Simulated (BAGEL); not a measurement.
# CH4NO (SMILES CN[O]) at ROHF/6-31G(d) (density fitting with qzvpp-jkfit, spherical functions)

Aim: the vertical doublet–quartet gap of CH4NO at ROHF/6-31G* (density fitting with qzvpp-jkfit, spherical functions), from 2 runs. 

Program for the calculation: BAGEL 1.2.2.

## (1) The system as given

The species is CH4NO (7 atoms), meant as a doublet with charge 0. As SMILES, `CN[O]`. Geometry: relaxed at GFN2-xTB.

Bond lengths: C1–N2 1.433 Å, N2–O3 1.274 Å, C1–H4 1.096 Å, C1–H5 1.089 Å, C1–H6 1.091 Å, N2–H7 1.020 Å. Angles: C1–N2–O3 122.3°, C1–N2–H7 117.9°, O3–N2–H7 117.6°, N2–C1–H4 111.4°, N2–C1–H5 108.2°, N2–C1–H6 109.7°, H4–C1–H5 108.8°, H4–C1–H6 108.6°, H5–C1–H6 110.1°.

## (2) The energy at ROHF/6-31G(d) (density fitting with qzvpp-jkfit, spherical functions)

Input file input.json:

```json
{ "bagel" : [

{
  "title" : "molecule",
  "basis" : "6-31gs.json",
  "df_basis" : "qzvpp-jkfit",
  "angstrom" : "true",
  "geometry" : [
    { "atom" : "C", "xyz" : [       0.325120,       0.313760,      -0.429440 ] },
    { "atom" : "N", "xyz" : [      -0.331860,      -0.473290,       0.571570 ] },
    { "atom" : "O", "xyz" : [      -1.506630,      -0.939540,       0.409460 ] },
    { "atom" : "H", "xyz" : [       0.223300,       1.385940,      -0.226040 ] },
    { "atom" : "H", "xyz" : [      -0.134590,       0.093780,      -1.391340 ] },
    { "atom" : "H", "xyz" : [       1.386710,       0.063100,      -0.455700 ] },
    { "atom" : "H", "xyz" : [       0.037950,      -0.443760,       1.521490 ] }
  ]
},

{
  "title" : "rohf",
  "nopen" : 1
},

{
  "title" : "print",
  "file" : "orbitals.molden",
  "orbitals" : "true"
}

]}
```

The basis set 6-31G* is read from a file made from the Basis Set Exchange's data (not shown).

Started as:

```console
$ BAGEL_NUM_THREADS=1 BAGEL input.json > input.out
```

Output:

```text
* using 1 threads per process

  ===============================================================
  ===============================================================

  *** Geometry ***

  { "atom" : "C", "xyz" : [      0.614388,      0.592920,     -0.811524 ] },
  { "atom" : "N", "xyz" : [     -0.627125,     -0.894388,      1.080111 ] },
  { "atom" : "O", "xyz" : [     -2.847118,     -1.775473,      0.773767 ] },
  { "atom" : "H", "xyz" : [      0.421976,      2.619047,     -0.427154 ] },
  { "atom" : "H", "xyz" : [     -0.254338,      0.177219,     -2.629252 ] },
  { "atom" : "H", "xyz" : [      2.620502,      0.119242,     -0.861148 ] },
  { "atom" : "H", "xyz" : [      0.071715,     -0.838585,      2.875199 ] },

  Number of auxiliary basis functions:      301

  Since a DF basis is specified, we compute 2- and 3-index integrals:
    o Being stored without compression. Storage requirement is 0.006 GB

  Number of basis functions:       50
  Number of electrons      :       25

    * METHOD: MOLECULE                             0.06

  *** Open-shell HF ***

  === Nuclear Repulsion ===
    76.7944184659

      * DIIS with orbital gradients will be used.

  === ROHF iteration (6-31gs.json) ===
      0       -169.24974215          0.04962443           0.02
      1       -169.35471226          0.03176342           0.02
      2       -169.38015989          0.02319042           0.02
      3       -169.40784844          0.00355080           0.02
      4       -169.40921536          0.00196694           0.02
      5       -169.41047547          0.00172035           0.02
      6       -169.41228036          0.00097777           0.02
      7       -169.41298883          0.00030451           0.02
      8       -169.41336147          0.00013781           0.02
      9       -169.41342624          0.00010891           0.02
     10       -169.41338684          0.00004121           0.02
     11       -169.41344936          0.00000768           0.02
     12       -169.41344110          0.00000491           0.02
     13       -169.41344168          0.00000193           0.02
     14       -169.41344260          0.00000115           0.02
     15       -169.41344303          0.00000058           0.02
     16       -169.41344311          0.00000022           0.02
     17       -169.41344304          0.00000011           0.02
     18       -169.41344300          0.00000007           0.02
     19       -169.41344298          0.00000006           0.02
     20       -169.41344297          0.00000004           0.02
     21       -169.41344297          0.00000002           0.02
     22       -169.41344297          0.00000001           0.02
     23       -169.41344297          0.00000001           0.02
    * SCF iteration converged.

    * S^2 (ROHF) is 0.7500

    * Permanent dipole moment:
           (   -0.976518,    -0.577817,    -0.125386) a.u.

    * METHOD: ROHF                                 0.52

    * METHOD: PRINT                                0.01

  ===============================================================
```

It took 0.82 s on 1 thread of Arm Neoverse V2, shared host.

## (3) The quartet, same level

Input file hf.json:

```json
{ "bagel" : [

{
  "title" : "molecule",
  "basis" : "6-31gs.json",
  "df_basis" : "qzvpp-jkfit",
  "angstrom" : true,
  "geometry" : [
    { "atom" : "C", "xyz" : [       0.325120,       0.313760,      -0.429440 ] },
    { "atom" : "N", "xyz" : [      -0.331860,      -0.473290,       0.571570 ] },
    { "atom" : "O", "xyz" : [      -1.506630,      -0.939540,       0.409460 ] },
    { "atom" : "H", "xyz" : [       0.223300,       1.385940,      -0.226040 ] },
    { "atom" : "H", "xyz" : [      -0.134590,       0.093780,      -1.391340 ] },
    { "atom" : "H", "xyz" : [       1.386710,       0.063100,      -0.455700 ] },
    { "atom" : "H", "xyz" : [       0.037950,      -0.443760,       1.521490 ] }
  ]
},

{ "title" : "rohf", "nopen" : 3 },

{ "title" : "print", "file" : "orbitals.molden", "orbitals" : true }

]}
```

The basis set 6-31G* is read from a file made from the Basis Set Exchange's data (not shown).

Started as:

```console
$ BAGEL_NUM_THREADS=1 BAGEL hf.json > hf.out
```

Output:

```text
* using 1 threads per process

  ===============================================================
  ===============================================================

  *** Geometry ***

  { "atom" : "C", "xyz" : [      0.614388,      0.592920,     -0.811524 ] },
  { "atom" : "N", "xyz" : [     -0.627125,     -0.894388,      1.080111 ] },
  { "atom" : "O", "xyz" : [     -2.847118,     -1.775473,      0.773767 ] },
  { "atom" : "H", "xyz" : [      0.421976,      2.619047,     -0.427154 ] },
  { "atom" : "H", "xyz" : [     -0.254338,      0.177219,     -2.629252 ] },
  { "atom" : "H", "xyz" : [      2.620502,      0.119242,     -0.861148 ] },
  { "atom" : "H", "xyz" : [      0.071715,     -0.838585,      2.875199 ] },

  Number of auxiliary basis functions:      301

  Since a DF basis is specified, we compute 2- and 3-index integrals:
    o Being stored without compression. Storage requirement is 0.006 GB

  Number of basis functions:       50
  Number of electrons      :       25

    * METHOD: MOLECULE                             0.06

  *** Open-shell HF ***

  === Nuclear Repulsion ===
    76.7944184659

      * DIIS with orbital gradients will be used.

  === ROHF iteration (6-31gs.json) ===
      0       -169.00578823          0.03193553           0.02
      1       -169.09648898          0.01898220           0.02
      2       -169.12668972          0.01060459           0.02
      3       -169.13983739          0.00485829           0.02
      4       -169.14818082          0.00270558           0.02
      5       -169.15121336          0.00133059           0.02
      6       -169.15300324          0.00080304           0.02
      7       -169.15354515          0.00024804           0.02
      8       -169.15364898          0.00013847           0.02
      9       -169.15365399          0.00007834           0.02
     10       -169.15366309          0.00005497           0.02
     11       -169.15366240          0.00004373           0.02
     12       -169.15366293          0.00003560           0.02
     13       -169.15366359          0.00002509           0.02
     14       -169.15366360          0.00001281           0.02
     15       -169.15366429          0.00000683           0.02
     16       -169.15366430          0.00000327           0.02
     17       -169.15366452          0.00000142           0.02
     18       -169.15366453          0.00000069           0.02
     19       -169.15366453          0.00000036           0.02
     20       -169.15366452          0.00000023           0.02
     21       -169.15366452          0.00000016           0.02
     22       -169.15366452          0.00000010           0.02
     23       -169.15366452          0.00000007           0.02
     24       -169.15366452          0.00000004           0.02
     25       -169.15366452          0.00000003           0.02
     26       -169.15366452          0.00000001           0.02
     27       -169.15366452          0.00000001           0.02
    * SCF iteration converged.

    * S^2 (ROHF) is 3.7500

    * Permanent dipole moment:
           (    0.091353,    -0.380938,     1.649786) a.u.

    * METHOD: ROHF                                 0.61

    * METHOD: PRINT                                0.01

  ===============================================================
```

Run time: 0.9 s. Hardware: 1 thread of Arm Neoverse V2, shared host.

## (4) What came out

At ROHF/6-31G* (density fitting with qzvpp-jkfit, spherical functions):

```
                                        quantity          value
                           doublet: total energy  -169.41344 Eh
                          doublet: dipole moment         2.90 D
                                   doublet: ⟨S²⟩          0.750
                           quartet: total energy  -169.15366 Eh
                          quartet: dipole moment         4.31 D
                                   quartet: ⟨S²⟩          3.750
vertical energy of the quartet above the doublet       7.069 eV
```

At this shape the quartet lies 7.07 eV (163 kcal/mol) above the doublet.
